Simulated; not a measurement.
CH₆NPS (`NCSP`). Charge 0, multiplicity 1. The structure was optimised at the PBE0-D4/def2-TZVP level. It is one conformer, not always the lowest.

```xyz
10

N    -1.567    0.496    0.437
C    -0.985   -0.235   -0.636
S     0.558   -1.205   -0.286
P     1.816    0.403    0.205
H    -0.965    1.255    0.732
H    -1.748   -0.096    1.238
H    -0.768    0.438   -1.465
H    -1.675   -1.002   -0.994
H     2.928    0.077   -0.612
H     2.406   -0.129    1.380
```

**Question.** What is the dipole moment at PBE/def2-TZVPP? (Estimate.)

**Answer.** The program gave: 0.65 D, with components (0.11, 0.37, 0.53) D in this frame, pointing from negative to positive charge.

**Question.** And with r2SCAN, B3LYP, ωB97M-V? (Best estimate.)

**Answer.** The calculation gave: r2SCAN 0.67 D, B3LYP 0.68 D, ωB97M-V 0.69 D.

**Question.** Give the Mulliken charges with PBE, B3LYP, ωB97M-V in def2-TZVPP. (Best estimate.)

**Answer.** The calculation gave: 
| atom | PBE | B3LYP | ωB97M-V |
| --- | --- | --- | --- |
| N1 | -0.30 | -0.30 | -0.27 |
| C2 | -0.07 | -0.05 | -0.15 |
| S3 | -0.18 | -0.19 | -0.15 |
| P4 | -0.07 | -0.03 | -0.10 |
| H5 | 0.15 | 0.14 | 0.13 |
| H6 | 0.15 | 0.13 | 0.12 |
| H7 | 0.12 | 0.12 | 0.15 |
| H8 | 0.11 | 0.12 | 0.14 |
| H9 | 0.05 | 0.04 | 0.07 |
| H10 | 0.05 | 0.04 | 0.07 |

B3LYP here is the variant with VWN-RPA as its local correlation; programs differ in this.

Wall-clock times of runs on this molecule (10 atoms): PBE0-D4/def2-TZVPP single point, 4.5 s; B97M-V/def2-TZVPP single point, 15 s; wB97M-V/def2-TZVPP single point, 17 s; PBE0-D4/def2-TZVP relaxation, 50 s; PBE0-D4/def2-TZVP vibrational analysis, 3.3 min. They ran on 2 threads of Arm Neoverse V1. The hosts were shared with other jobs. The program was a development build.
